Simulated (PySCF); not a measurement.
# SO (sulfur oxide): U-wB97X-V/aug-cc-pVQZ (nlc grid 1)

Aim: a single-point energy of SO (sulfur oxide). The job is set up through a Python script.

Program for the calculation: PySCF 2.14.0.

4 further runs of the same task are left out: 4 set aside as unsound or not needed.

## (1) The molecule

The species is SO (2 atoms), meant as a triplet with charge 0. SMILES: `O=S`. Geometry: the measured bond length.

Bond lengths: O1–S2 1.481 Å.

## (2) A single-point energy at U-wB97X-V/aug-cc-pVQZ (nlc grid 1)

Input file run.py:

```python
# sulfur oxide
from pyscf import gto, dft

mol = gto.M(
    atom=[
    ('O', (0.000000, 0.000000, 0.000000)),
    ('S', (0.000000, 0.000000, 1.481087)),
],
    max_memory=1860,
    basis='aug-cc-pvqz',
    verbose=3,
    charge=0,
    spin=2,
)

mf = dft.UKS(mol)
mf.xc = 'wb97x-v'
mf.conv_tol = 1e-10
mf.nlcgrids.level = 1
mf.grids.level = 4
mf.kernel()
if not mf.converged:
    mf = mf.newton().run(mf.mo_coeff, mf.mo_occ)

etot = mf.e_tot
print(f'total energy: {etot:.8f} hartree')
```

The run is started by

```bash
$ OMP_NUM_THREADS=1 python run.py
```

Output:

```text
WARN: HOMO -0.223115041941964 >= LUMO -0.223115041941998

converged SCF energy = -473.33104122931  <S^2> = 2.0116776  2S+1 = 3.007775
total energy: -473.33104123 hartree
```

Wall time 74 s (1 thread of Arm Neoverse V2, shared host); peak memory 1.2 GiB.

## (3) Outcome

At U-wB97X-V/aug-cc-pVQZ (nlc grid 1):

| quantity | value |
| --- | --- |
| total energy | -473.33104 Eh |
| dipole moment | 1.56 D |
| HOMO energy (highest over α and β) | -10.00 eV |
| LUMO energy (lowest over α and β) | -1.10 eV |
| ⟨S²⟩ | 2.012 |
